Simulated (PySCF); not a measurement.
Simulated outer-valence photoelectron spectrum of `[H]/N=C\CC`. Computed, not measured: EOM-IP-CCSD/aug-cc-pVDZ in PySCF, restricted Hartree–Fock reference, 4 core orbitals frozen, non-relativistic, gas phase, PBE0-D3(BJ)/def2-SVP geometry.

Each root has a Gaussian of 0.4 eV full width with its one-hole share as area; cross sections and vibrations are left out, and the highest printed point is 100.

(ionisation energy (eV), intensity): (9.4, 1), (9.6, 17), (9.8, 58), (10.0, 49), (10.2, 10), (10.4, 1), (10.6, 0), (10.8, 0), (11.0, 4), (11.2, 33), (11.4, 64), (11.6, 31), (11.8, 4), (12.0, 0), (12.2, 0), (12.4, 5), (12.6, 35), (12.8, 65), (13.0, 35), (13.2, 38), (13.4, 65), (13.6, 31), (13.8, 19), (14.0, 59), (14.2, 81), (14.4, 76), (14.6, 36), (14.8, 5), (15.0, 0), (15.2, 0), (15.4, 0), (15.6, 3), (15.8, 29), (16.0, 87), (16.2, 100), (16.4, 46), (16.6, 7), (16.8, 0)

Problem. Where are the maxima, and how many lines lie under the curve?

Solution. 6 maxima, at 9.9, 11.4, 12.8, 13.4, 14.3 and 16.1 eV, from 8 lines. At this width some lines have no maximum of their own.

Problem. List the lines with their holes.

Solution. 
```tsv
E (eV)	leading hole (HF orbital)	area	Koopmans (eV)
9.87	HOMO	0.94	11.28
11.40	HOMO-1	0.95	11.64
12.79	HOMO-2	0.96	13.64
13.39	HOMO-3	0.95	14.34
14.09	HOMO-4	0.95	15.17
14.41	HOMO-5	0.95	15.74
16.03	HOMO-6	0.94	17.35
16.24	HOMO-7	0.95	17.66
```

The widest gap, 1.62 eV, lies between 14.41 and 16.03 eV. Only orbitals with −ε under 21 eV, eight at most, were ionised, so the high end of the curve may lack lines.

Conformer computed: `[H]/[N:4]=[CH:3]\[CH2:2][CH3:1]`: C1–C2–C3–N4 122°.

One conformer stands for the species.

Cost: the PySCF run behind this (11 atoms in its input) needed 3.5 min (wall time) on one thread of Arm Neoverse V2, with a peak memory of 2.9 GiB. The host was shared, so the time is rough.
